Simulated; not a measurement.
Gas-phase electronic energies from the program, PBE0-D4/def2-TZVP geometries. CBS: MP2 limit from def2 TZ/QZ plus the TZ coupled-cluster correction, frozen cores. This one scheme is used for every species. Each species was taken in one conformer, which may not be the lowest.

`C=NC=N` + `C=S` → `N=CC=S` + `C=N`  (formal exchange of groups at a C–N bond)

```tsv
species	SCS-MP2/def2-TZVPP energy (Eh)
`C=NC=N`	-187.70267
`C=S`	-436.88806
`N=CC=S`	-530.15180
`C=N`	-94.44217
```

(1) Work out ΔE.

Largest T1 diagnostic among the species: 0.016.

Results:

(1) ΔE = (-530.15180) + (-94.44217) − (-187.70267) − (-436.88806) = -0.00324 Eh = -8.5 kJ/mol. CCSD(T)/CBS gives -8.6 kJ/mol.

In def2-TZVPP, CCSD(T) changes the Hartree–Fock value by −13.8 kJ/mol (the triples alone add −2.1 kJ/mol) and MP2 changes it by −16.4 kJ/mol. From BLYP to BHLYP (50 % exact exchange), in def2-TZVPP and without D4, ΔE moves by +4.0 kJ/mol.

Wall-clock times of runs on species here (4 to 8 atoms): PBE0-D4/def2-TZVPP single point (4 runs), 0.6 to 2.5 s each; PBE0-D4/def2-TZVP vibrational analysis (4 runs), 11 to 80 s each. They ran on 2 threads of Arm Neoverse V1 (where recorded). Some hosts were shared, and the program was a development build.
